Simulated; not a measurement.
input.yaml

```yaml
crystal:
  lattice:
    - [3.8053025499, 0.0, 0.0]
    - [-1.902651275, 3.2954886773, 0.0]
    - [0.0, 0.0, 12.692851567]
  atoms:
    - { symbol: Pr, position: [1.0, 0.0, 0.0], spin: 2.405 }
    - { symbol: Pr, position: [1.0, 0.0, 0.5], spin: 2.405 }
    - { symbol: Pr, position: [0.3333333333, 0.6666666667, 0.75], spin: -2.616 }
    - { symbol: Pr, position: [0.6666666667, 0.3333333333, 0.25], spin: -2.616 }
hamiltonian:
  xc: r2scan
  pseudopotentials:
    kind: paw
    paw:
      Pr: "pseudopotentials/Pr.paw"
basis:
  ecutwfc: 500
  fft_grid_basis: typed
kpoints:
  mp_grid: { grid: [13, 13, 4], shift: [0, 0, 0] }
magnetization:
  spin_polarized: true
scf:
  occupations: { method: fermi_dirac, width: 0.05 }
output:
  stress: true
```

Output

```
band count auto-derived: 59 (N_el = 52.0; filled up to band 26; 38 by the electrons, moments and atoms)
Engine: dft, aarch64-unknown-linux-gnu
Pseudopotentials: kind: paw
Pseudopotential: Pr, paw, valence charge 13, recommended cutoff 500 eV (meta_gga) 
Functional definition: r2SCAN
  parameter k0 = 0.174
  parameter k1 = 0.065
  parameter a1 = 4.9479
  exchange = r2scan_x(k0 = k0, k1 = k1, a1 = a1)
  correlation = r2scan_c
Crystal: 4 atoms, lattice volume = 159.173 Å³
Basis set: ecut = 500 eV, 3941 PW (Γ), exchange–correlation on 120×120×384 points (64 copies of the dense FFT grid, shifted against one another)
Bands: 59, of which v1, the nominal top of the filled ones, is band 26 counted from 1 (25 counted from 0)
Symmetry: 24 space group operations
Space group: P63/mmc (ITA 194), of the structure as read, at distance tolerance 5.4e-5 Å
Magnetic group: BNS 194.263 (UNI 1493), of the structure as read, at distance tolerance 5.4e-5 Å
k-points: 63 of 676
Non-local potential: Pr, projectors of the file, l = 0: 3, l = 1: 2, l = 2: 2, l = 3: 3
PAW form: soft (Blöchl's): semilocal exchange-correlation on the pseudo side does not see the compensation charge
PAW frozen core: Pr, regenerated for the run's functional (the file was generated under x = pbe(κ = 0.804, μ = 0.2195149727645171), c = pbe(β = 0.06672455060314922))
PAW one-centre angular grid: Pr, 2702 points (default); XC on 160 Gauss nodes
Initial density: superposition of atomic densities (chi_scale 0.1, normalization cell)
Starting moments: Σ|m| = 10.042 μB on 4 of 4 sites
Initial wavefunctions: pseudopotential atomic-orbital guess
Functional: x = r2scan, c = r2scan; τ floored in thin density (d = 2e-4 eV/Å³)
iter 1 solved again at ethr=6.77e-4 eV; its pass at ethr=3.10e-3 eV (dr2=3.52e-1 eV) is discarded
SCF iter   1: F=—  HF=-27787.454710 eV  |F-HF|=—  |Δ(HF+E_count)|=         —  Δρ=3.10e-2 (↑3.10e-2 ↓3.10e-2)  dr2=3.72e-1  dr2_τ=8.61e-3  dr2_m=1.31e0  M=-0.260 μB ∫|m|=9.664 μB  β_m=0.74  ethr=6.77e-4  ⟨swp⟩=2.5  Hψ=33939  notcnv=0
Mixer restart at iter 1: flushing history
spin=Collinear: Kerker preconditioning applied to the charge; magnetization (m = ρ↑ − ρ↓) channel mixes plain (no charge-response kernel on spin).
...
SCF iter  44: F=—  HF=-27794.426932 eV  |F-HF|=—  |Δ(HF+E_count)|=   2.05e-4  Δρ=9.95e-5 (↑7.92e-5 ↓9.95e-5)  dr2=4.95e-5  dr2_τ=1.68e-7  dr2_m=1.35e-6  M=-0.162 μB ∫|m|=11.951 μB  β_m=1.00  ethr=4.01e-7  ⟨swp⟩=2.0  Hψ=10106  notcnv=0  defer=2224  κ⁻¹=4.9e-4(r=5)
SCF iter  45: F=—  HF=-27794.426981 eV  |F-HF|=—  |Δ(HF+E_count)|=   4.84e-5  Δρ=5.06e-5 (↑5.06e-5 ↓5.01e-5)  dr2=6.46e-6  dr2_τ=1.02e-7  dr2_m=4.22e-7  M=-0.160 μB ∫|m|=11.943 μB  β_m=1.00  ethr=9.53e-8  ⟨swp⟩=2.0  Hψ=10720  notcnv=0  defer=2224  κ⁻¹=8.7e-5(r=6)
SCF iter  46: F=—  HF=-27794.426983 eV  |F-HF|=—  |Δ(HF+E_count)|=   2.25e-6  Δρ=2.88e-5 (↑2.51e-5 ↓2.88e-5)  dr2=3.18e-6  dr2_τ=2.54e-8  dr2_m=1.28e-7  M=-0.160 μB ∫|m|=11.941 μB  β_m=1.00  ethr=1.24e-8  ⟨swp⟩=2.0  Hψ=10534  notcnv=0  defer=2224  κ⁻¹=2.5e-5(r=7)
SCF iter  47: F=—  HF=-27794.426984 eV  |F-HF|=—  |Δ(HF+E_count)|=   1.02e-6  Δρ=1.58e-5 (↑1.41e-5 ↓1.58e-5)  dr2=1.13e-6  dr2_τ=8.45e-9  dr2_m=2.14e-8  M=-0.160 μB ∫|m|=11.940 μB  β_m=1.00  ethr=6.12e-9  ⟨swp⟩=2.0  Hψ=10349  notcnv=0  defer=2224  κ⁻¹=1.6e-5(r=8)
SCF iter  48: F=—  HF=-27794.426985 eV  |F-HF|=—  |Δ(HF+E_count)|=   5.41e-7  Δρ=8.13e-6 (↑7.69e-6 ↓8.13e-6)  dr2=3.38e-7  dr2_τ=1.62e-9  dr2_m=5.12e-9  M=-0.160 μB ∫|m|=11.939 μB  β_m=1.00  ethr=2.16e-9  ⟨swp⟩=2.0  Hψ=10497  notcnv=0  defer=2224  κ⁻¹=1.9e-5(r=8)
SCF iter  49: F=—  HF=-27794.426985 eV  |F-HF|=—  |Δ(HF+E_count)|=   3.51e-7  Δρ=5.47e-6 (↑4.61e-6 ↓5.47e-6)  dr2=1.24e-7  dr2_τ=6.47e-10  dr2_m=3.56e-9  M=-0.160 μB ∫|m|=11.939 μB  β_m=1.00  ethr=6.51e-10  ⟨swp⟩=2.0  Hψ=10843  notcnv=0  defer=2224  κ⁻¹=1.6e-5(r=8)
SCF iter  50: F=—  HF=-27794.426985 eV  |F-HF|=—  |Δ(HF+E_count)|=   1.07e-7  Δρ=2.98e-6 (↑2.30e-6 ↓2.98e-6)  dr2=4.12e-8  dr2_τ=2.52e-10  dr2_m=1.25e-9  M=-0.160 μB ∫|m|=11.939 μB  β_m=1.00  ethr=2.39e-10  ⟨swp⟩=2.0  Hψ=10661  notcnv=0  defer=2222  κ⁻¹=2.4e-5(r=8)
SCF iter  51: F=—  HF=-27794.426985 eV  |F-HF|=—  |Δ(HF+E_count)|=   3.72e-8  Δρ=1.63e-6 (↑1.39e-6 ↓1.63e-6)  dr2=1.59e-8  dr2_τ=9.42e-11  dr2_m=2.56e-10  M=-0.160 μB ∫|m|=11.938 μB  β_m=1.00  ethr=7.91e-11  ⟨swp⟩=2.2  Hψ=10731  notcnv=0  defer=2222  κ⁻¹=1.5e-5(r=8)
SCF iter  52: F=—  HF=-27794.426985 eV  |F-HF|=—  |Δ(HF+E_count)|=   1.59e-8  Δρ=8.82e-7 (↑8.82e-7 ↓8.03e-7)  dr2=4.41e-9  dr2_τ=3.78e-11  dr2_m=1.76e-10  M=-0.160 μB ∫|m|=11.939 μB  β_m=1.00  ethr=3.06e-11  ⟨swp⟩=2.3  Hψ=10982  notcnv=0  defer=2222  κ⁻¹=1.5e-5(r=8)
SCF iter  53: F=—  HF=-27794.426985 eV  |F-HF|=—  |Δ(HF+E_count)|=   3.23e-9  Δρ=5.35e-7 (↑5.35e-7 ↓4.88e-7)  dr2=1.00e-9  dr2_τ=1.05e-11  dr2_m=6.51e-11  M=-0.160 μB ∫|m|=11.939 μB  β_m=1.00  ethr=8.47e-12  ⟨swp⟩=2.0  Hψ=10826  notcnv=0  defer=2222  κ⁻¹=4.1e-5(r=8)
SCF iter  54: F=—  HF=-27794.426985 eV  |F-HF|=—  |Δ(HF+E_count)|=   4.17e-9  Δρ=5.52e-6 (↑5.52e-6 ↓4.06e-6)  dr2=1.12e-7  dr2_τ=1.11e-10  dr2_m=1.66e-8  M=-0.160 μB ∫|m|=11.939 μB  β_m=1.00  ethr=1.93e-12  ⟨swp⟩=2.0  Hψ=10793  notcnv=0  defer=2222  κ⁻¹=1.1e-4(r=8)
SCF iter  55: F=-27794.426985 eV  HF=-27794.426985 eV  |F-HF|=3.89e-8  |Δ(HF+E_count)|=  8.73e-10  Δρ=3.47e-6 (↑3.47e-6 ↓2.36e-6)  dr2=4.15e-8  dr2_τ=4.32e-11  dr2_m=6.11e-9  M=-0.160 μB ∫|m|=11.939 μB  ethr=1.93e-12  ⟨swp⟩=9.2  Hψ=39342  notcnv=0
SCF 1 converged in 55 iterations: F = -27794.426985 eV  dr2 = 4.15e-8
Symmetry: 4 space group operations
k-points: 147 of 676 (time reversal used)
Initial density: read from a saved state, or passed on in memory by an earlier SCF of this step, an earlier step, the calling program or the single point that the run made first
Starting moments: Σ|m| = 10.042 μB on 4 of 4 sites; this step starts from the density that it was given
Initial wavefunctions: those read from a saved state, or passed on in memory by an earlier step or the calling program
iter 1 solved again at ethr=7.97e-11 eV; its pass at ethr=1.92e-6 eV (dr2=4.15e-8 eV) is discarded
SCF iter   1: F=—  HF=-27794.426985 eV  |F-HF|=—  |Δ(HF+E_count)|=         —  Δρ=3.47e-6 (↑3.47e-6 ↓2.36e-6)  dr2=4.15e-8  dr2_τ=4.30e-11  dr2_m=6.11e-9  M=-0.160 μB ∫|m|=11.939 μB  ethr=7.97e-11  ⟨swp⟩=1.0  Hψ=67516  notcnv=0
spin=Collinear: Kerker preconditioning applied to the charge; magnetization (m = ρ↑ − ρ↓) channel mixes plain (no charge-response kernel on spin).
SCF iter   2: F=—  HF=-27794.483755 eV  |F-HF|=—  |Δ(HF+E_count)|=   5.68e-2  Δρ=1.72e-3 (↑1.72e-3 ↓1.54e-3)  dr2=1.13e-2  dr2_τ=1.42e-4  dr2_m=1.48e-3  M=-0.247 μB ∫|m|=11.937 μB  ethr=1.92e-6  ⟨swp⟩=1.3  Hψ=76253  notcnv=0
```

The run was cut off at its time limit.

With an open f shell the SCF can settle in more than one state.
